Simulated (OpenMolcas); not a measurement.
# doublet C5H10S+ at 6 levels

Aim: a comparison of 6 runs (UBLYP/6-31G*, UM06-2X/6-31G*, UM06-L/6-31G*, UPBE0/6-31G*, UTPSS/6-31G*, ROMP2/6-31G*) of doublet C5H10S+. 

The calculation is run with OpenMolcas 26.06.

### Step 1. The system as given

C5H10S+ has 16 atoms, charge +1, and is taken as a doublet. SMILES of the parent species: `C1CCSCC1`. The coordinates come from a PBE0-D4/def2-TZVP relaxation. This is one conformer, not always the lowest. That shape belongs to the parent species and isn't relaxed for this state.

Bond lengths: C1–C2 1.523 Å, C2–C3 1.518 Å, C3–S4 1.805 Å, S4–C5 1.805 Å, C1–C6 1.523 Å, C5–C6 1.518 Å, C1–H7 1.094 Å, C1–H8 1.098 Å, C2–H9 1.095 Å, C2–H10 1.096 Å, C3–H11 1.092 Å, C3–H12 1.095 Å, C5–H13 1.095 Å, C5–H14 1.092 Å, C6–H15 1.096 Å, C6–H16 1.095 Å. Some angles: C1–C2–C3 112.6°, C2–C1–C6 113.2°, C2–C3–S4 112.7°, C3–S4–C5 98.0°, S4–C5–C6 112.7°, C1–C6–C5 112.6°, C1–C2–H9 109.7°, C1–C2–H10 109.5°, C3–C2–H9 109.0°, C3–C2–H10 108.9°.

### Step 2. The energy at UBLYP/6-31G(d) (spherical functions) (run 1)

Contents of calc.input:

```
&GATEWAY
BasLib
$CurrDir
Coord
16
angstrom
C       -0.398760      -0.017830       1.126410
C        1.071790      -0.296150       0.844950
C        1.296880      -0.907950      -0.526420
S        0.739300       0.163020      -1.867850
C       -0.957030       0.410440      -1.303460
C       -1.031310       0.934030       0.119910
H       -0.506890       0.391650       2.134830
H       -0.950800      -0.966620       1.117870
H        1.643940       0.634730       0.917590
H        1.467470      -0.976990       1.606950
H        2.358650      -1.083230      -0.711850
H        0.786590      -1.874030      -0.605850
H       -1.504860      -0.533680      -1.395820
H       -1.401590       1.116260      -2.008200
H       -2.082070       1.099260       0.383240
H       -0.531290       1.907100       0.167690
Basis
6-31Gs
Group
NoSym
&SEWARD
GridInput
Grid=UltraFine
End of Grid
&SCF
UHF
Charge
1
Spin
2
KSDFT
BLYP
Thresholds
1e-10 1e-07 1e-07 1e-05
PrOrbitals
1 2
```

The basis set 6-31G* is read from a file made from the Basis Set Exchange's data (not shown).

The run is started by

```bash
$ export MOLCAS_MEM=1860
$ pymolcas calc.input > calc.log
```

Standard output:

```text
--- Start Module: gateway ---
[...]
--- Stop Module: gateway /rc=_RC_ALL_IS_WELL_ ---
--- Start Module: seward ---
[...]
      Basis functions          108
--- Stop Module: seward /rc=_RC_ALL_IS_WELL_ ---
[...]
--- Start Module: scf ---
[...]
       Convergence after  22 Iterations
[...]
::    Total KS-DFT energy                            -594.2943827743
[...]
      Total spin, S                                     0.5010206058
[...]
      Total electronic charge=   55.000000
      Total            charge=    1.000000
[...]
      Dipole Moment (debye):
      Origin of the operator (angstrom)=    0.2223    0.0627   -0.5386
                   X= -2.2751E-01               Y= -6.5550E-01               Z= -4.5227E-01           Total=  8.2825E-01
      Center of Charge (angstrom)
[...]
--- Stop Module: scf /rc=_RC_ALL_IS_WELL_ ---
[...]
```

It took 2.3 min on 1 thread of Arm Neoverse V1, shared host; peak memory 0.63 GiB.

### Step 3. The energy at UM06-2X/6-31G(d) (spherical functions) (run 2)

Contents of job.inp:

```
&GATEWAY
 BASLIB=$CurrDir
 COORD
 16
 angstrom
 C       -0.398760      -0.017830       1.126410
 C        1.071790      -0.296150       0.844950
 C        1.296880      -0.907950      -0.526420
 S        0.739300       0.163020      -1.867850
 C       -0.957030       0.410440      -1.303460
 C       -1.031310       0.934030       0.119910
 H       -0.506890       0.391650       2.134830
 H       -0.950800      -0.966620       1.117870
 H        1.643940       0.634730       0.917590
 H        1.467470      -0.976990       1.606950
 H        2.358650      -1.083230      -0.711850
 H        0.786590      -1.874030      -0.605850
 H       -1.504860      -0.533680      -1.395820
 H       -1.401590       1.116260      -2.008200
 H       -2.082070       1.099260       0.383240
 H       -0.531290       1.907100       0.167690
 BASIS=6-31Gs
 GROUP=NoSym

&SEWARD
 GRIDINPUT
 Grid=UltraFine
 End of Grid

&SCF
 UHF
 CHARGE=1
 SPIN=2
 KSDFT=M062X
 THRESHOLDS=1e-10 1e-07 1e-07 1e-05
 PRORBITALS=0
```

The basis set 6-31G* is read from a file made from the Basis Set Exchange's data (not shown).

The run is started by

```bash
$ export MOLCAS_MEM=1860
$ pymolcas job.inp > job.log
```

Standard output:

```text
--- Start Module: gateway ---
[...]
--- Stop Module: gateway /rc=_RC_ALL_IS_WELL_ ---
--- Start Module: seward ---
[...]
      Basis functions          108
--- Stop Module: seward /rc=_RC_ALL_IS_WELL_ ---
[...]
--- Start Module: scf ---
[...]
       Convergence after  23 Iterations
[...]
::    Total KS-DFT energy                            -594.2972594893
[...]
      Total spin, S                                     0.5018020093
[...]
      Total electronic charge=   55.000000
      Total            charge=    1.000000
[...]
      Dipole Moment (debye):
      Origin of the operator (angstrom)=    0.2223    0.0627   -0.5386
                   X= -4.0106E-02               Y= -6.5652E-01               Z= -9.9757E-01           Total=  1.1949E+00
      Center of Charge (angstrom)
[...]
--- Stop Module: scf /rc=_RC_ALL_IS_WELL_ ---
[...]
```

Run time: 4.1 min. Hardware: 1 thread of Arm Neoverse V1, shared host; peak memory 0.63 GiB.

Run 3 isn't shown in full; the table further down has it.

### Step 4. The energy at UPBE0/6-31G(d) (spherical functions) (run 4)

Contents of mol.xyz:

```xyz
16

C     -0.398760    -0.017830     1.126410
C      1.071790    -0.296150     0.844950
C      1.296880    -0.907950    -0.526420
S      0.739300     0.163020    -1.867850
C     -0.957030     0.410440    -1.303460
C     -1.031310     0.934030     0.119910
H     -0.506890     0.391650     2.134830
H     -0.950800    -0.966620     1.117870
H      1.643940     0.634730     0.917590
H      1.467470    -0.976990     1.606950
H      2.358650    -1.083230    -0.711850
H      0.786590    -1.874030    -0.605850
H     -1.504860    -0.533680    -1.395820
H     -1.401590     1.116260    -2.008200
H     -2.082070     1.099260     0.383240
H     -0.531290     1.907100     0.167690
```

Contents of mol.input:

```
>>> EXPORT MOLCAS_PRINT=2

&GATEWAY
 BASLIB = $CurrDir
 COORD = mol.xyz
 BASIS = 6-31Gs
 GROUP = NoSym

&SEWARD
 GRIDINPUT
 Grid=UltraFine
 End of Grid

&SCF
 UHF
 CHARGE = 1
 SPIN = 2
 KSDFT = PBE0
 THRESHOLDS = 1e-10 1e-07 1e-07 1e-05
 PRORBITALS = 1 2
```

The basis set 6-31G* is read from a file made from the Basis Set Exchange's data (not shown).

The run is started by

```bash
$ export MOLCAS_MEM=1860
$ pymolcas mol.input > mol.log
```

Standard output:

```text
--- Start Module: gateway ---
[...]
--- Stop Module: gateway /rc=_RC_ALL_IS_WELL_ ---
--- Start Module: seward ---
[...]
      Basis functions          108
--- Stop Module: seward /rc=_RC_ALL_IS_WELL_ ---
[...]
--- Start Module: scf ---
[...]
       Convergence after  21 Iterations
[...]
::    Total KS-DFT energy                            -594.0508856532
[...]
      Total spin, S                                     0.5021123903
[...]
      Total electronic charge=   55.000000
      Total            charge=    1.000000
[...]
      Dipole Moment (debye):
      Origin of the operator (angstrom)=    0.2223    0.0627   -0.5386
                   X= -1.0370E-01               Y= -6.6365E-01               Z= -8.2521E-01           Total=  1.0640E+00
      Center of Charge (angstrom)
[...]
--- Stop Module: scf /rc=_RC_ALL_IS_WELL_ ---
[...]
```

Wall time 2.2 min (1 thread of Arm Neoverse V1, shared host); peak memory 0.63 GiB.

Run 5 isn't shown in full; the table further down has it.

### Step 5. A single-point energy at ROMP2/6-31G(d) (spherical functions) (run 6)

Contents of run.input:

```
>>> EXPORT MOLCAS_PRINT=2

&gateway
  baslib
  $CurrDir
  coord
  16
  angstrom
  C       -0.398760      -0.017830       1.126410
  C        1.071790      -0.296150       0.844950
  C        1.296880      -0.907950      -0.526420
  S        0.739300       0.163020      -1.867850
  C       -0.957030       0.410440      -1.303460
  C       -1.031310       0.934030       0.119910
  H       -0.506890       0.391650       2.134830
  H       -0.950800      -0.966620       1.117870
  H        1.643940       0.634730       0.917590
  H        1.467470      -0.976990       1.606950
  H        2.358650      -1.083230      -0.711850
  H        0.786590      -1.874030      -0.605850
  H       -1.504860      -0.533680      -1.395820
  H       -1.401590       1.116260      -2.008200
  H       -2.082070       1.099260       0.383240
  H       -0.531290       1.907100       0.167690
  basis
  6-31Gs
  group
  NoSym

&seward

&scf
  uhf
  charge
  1
  spin
  2
  thresholds
  1e-10 1e-07 1e-07 1e-05
  prorbitals
  1 1

&rasscf
  fileorb
  $Project.UnaOrb
  spin
  2
  nactel
  1 0 0
  inactive
  27
  ras2
  1
  outorbitals
  Canonical
  orblisting
  Few

&caspt2
  ipea
  0.0
  frozen
  10
```

The basis set 6-31G* is read from a file made from the Basis Set Exchange's data (not shown).

The run is started by

```bash
$ export MOLCAS_MEM=1860
$ pymolcas run.input > run.log
```

Standard output:

```text
--- Start Module: gateway ---
[...]
--- Stop Module: gateway /rc=_RC_ALL_IS_WELL_ ---
[...]
      Basis functions          108
[...]
       Convergence after  21 Iterations
[...]
::    Total SCF energy                               -592.4067886792
[...]
      Total spin, S                                     0.5067217278
[...]
--- Start Module: rasscf ---
[...]
      Number of active orbitals                  1
[...]
      Spin quantum number                      0.5
[...]
      Active orbitals                            1
[...]
      Number of CSFs                             1
[...]
      Number of root(s) required                 1
[...]
      Convergence after  7 iterations
[...]
      printout of CI-coefficients larger than  0.05 for root  1
      energy=    -592.401687
      conf/sym  1     Coeff  Weight
             1  u   1.00000 1.00000
      Natural orbitals and occupation numbers for root  1
      sym 1:   1.000000
      ************************************************************************************************************************
      *                                                    Final results                                                     *
[...]
::    RASSCF root number  1 Total energy:   -592.40168656
[...]
      Total electronic charge=   55.000000
      Total            charge=    1.000000
[...]
      Dipole Moment (debye):
      Origin of the operator (angstrom)=    0.2223    0.0627   -0.5386
                   X=  9.2033E-02               Y= -6.3968E-01               Z= -1.3523E+00           Total=  1.4988E+00
      Center of Charge (angstrom)
[...]
--- Stop Module: rasscf /rc=_RC_ALL_IS_WELL_ ---
[...]
--- Start Module: caspt2 ---
[...]
 ###    WARNING: User changed nr of frozen orbitals.                         ###
 ###############################################################################
[...]
      E2 (Variational):          -0.7553068631
      Total energy:            -593.1569934220
[...]
      Reference weight:           0.78678
[...]
::    CASPT2 Root  1     Total energy:   -593.15699342
[...]
--- Stop Module: caspt2 /rc=_RC_ALL_IS_WELL_ ---
[...]
```

Run time: 28 s. Hardware: 1 thread of Arm Neoverse V1, shared host; peak memory 0.63 GiB.

### Step 6. Overview of the runs

| run | level | integration grid | frozen core orbitals | energy (Eh) | HOMO energy (eV) | LUMO energy (eV) | ⟨S²⟩ | wall time |
| --- | --- | --- | --- | --- | --- | --- | --- | --- |
| 1 | UBLYP/6-31G* (spherical functions) | UltraFine | – | -594.294383 | -12.16 | -11.12 | 0.752 | 2.3 min |
| 2 | UM06-2X/6-31G* (spherical functions) | UltraFine | – | -594.297259 | -14.94 | -9.49 | 0.754 | 4.1 min |
| 3 | UM06-L/6-31G* (spherical functions) | UltraFine | – | -594.387355 | -12.62 | -11.18 | 0.754 | 3.5 min |
| 4 | UPBE0/6-31G* (spherical functions) | UltraFine | – | -594.050886 | -13.77 | -10.34 | 0.754 | 2.2 min |
| 5 | UTPSS/6-31G* (spherical functions) | UltraFine | – | -594.489753 | -12.50 | -11.16 | 0.753 | 4.1 min |
| 6 | ROMP2/6-31G* (spherical functions) | – | 10 | -593.156993 | – | – | – | 28 s |

### Step 7. What came out

| quantity | value |
| --- | --- |
| run 6: total energy | -593.15699 Eh |

What this shows: Totals of different functionals can't be ranked against each other. All runs together took 17 min, the longest 4.1 min.
